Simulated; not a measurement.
C$_{5}$H$_{6}$O (`Cc1ccco1`). Total charge 0; spin multiplicity 1. The geometry is a stationary point of PBE0-D4/def2-TZVP.

```xyz
12

C     0.945    1.359   -0.941
C     0.210    0.309   -0.206
C     0.056   -1.026   -0.390
C    -0.782   -1.489    0.669
C    -1.074   -0.400    1.414
O    -0.479    0.700    0.895
H     1.695    1.838   -0.305
H     1.451    0.921   -1.800
H     0.269    2.141   -1.300
H     0.490   -1.610   -1.186
H    -1.120   -2.497    0.848
H    -1.663   -0.246    2.303
```

(1) What is the dipole moment at B3LYP/def2-TZVPP? (An estimate is asked.)

(2) And with PBE, r2SCAN, ωB97M-V? (Estimate.)

(3) Give the Mulliken charges with B3LYP, PBE, ωB97M-V in def2-TZVPP. (An estimate is asked.)

Answers

(1) The calculation gave: 0.59 D, with components (0.30, -0.16, -0.48) D in this frame, pointing from negative to positive charge.

(2) The program gave: PBE 0.56 D, r2SCAN 0.59 D, ωB97M-V 0.58 D.

(3) The program gave:
```json
{"atom": "C1", "B3LYP": "-0.25", "PBE": "-0.25", "ωB97M-V": "-0.30"}
{"atom": "C2", "B3LYP": "0.18", "PBE": "0.14", "ωB97M-V": "0.19"}
{"atom": "C3", "B3LYP": "-0.20", "PBE": "-0.19", "ωB97M-V": "-0.19"}
{"atom": "C4", "B3LYP": "-0.15", "PBE": "-0.13", "ωB97M-V": "-0.14"}
{"atom": "C5", "B3LYP": "-0.02", "PBE": "-0.04", "ωB97M-V": "-0.02"}
{"atom": "O6", "B3LYP": "-0.25", "PBE": "-0.18", "ωB97M-V": "-0.25"}
{"atom": "H7", "B3LYP": "0.10", "PBE": "0.10", "ωB97M-V": "0.12"}
{"atom": "H8", "B3LYP": "0.09", "PBE": "0.09", "ωB97M-V": "0.10"}
{"atom": "H9", "B3LYP": "0.10", "PBE": "0.10", "ωB97M-V": "0.12"}
{"atom": "H10", "B3LYP": "0.13", "PBE": "0.11", "ωB97M-V": "0.12"}
{"atom": "H11", "B3LYP": "0.13", "PBE": "0.12", "ωB97M-V": "0.12"}
{"atom": "H12", "B3LYP": "0.15", "PBE": "0.13", "ωB97M-V": "0.14"}
```

B3LYP here is the variant with VWN-RPA as its local correlation; programs differ in this.

Wall-clock times of runs on this molecule (12 atoms): PBE0-D4/def2-TZVPP single point, 4 s on 2 threads; B97M-V/def2-TZVPP single point, 11 s on 2 threads; wB97M-V/def2-TZVPP single point, 14 s on 2 threads; PBE0-D4/def2-TZVP relaxation, 28 s on one NVIDIA H100 GPU, with 2 threads; PBE0-D4/def2-TZVP vibrational analysis, 82 s on one NVIDIA H100 GPU, with 2 threads. The processor was AMD EPYC 7R13. The hosts and some GPUs were shared, so the times are rough. The program was a development build.
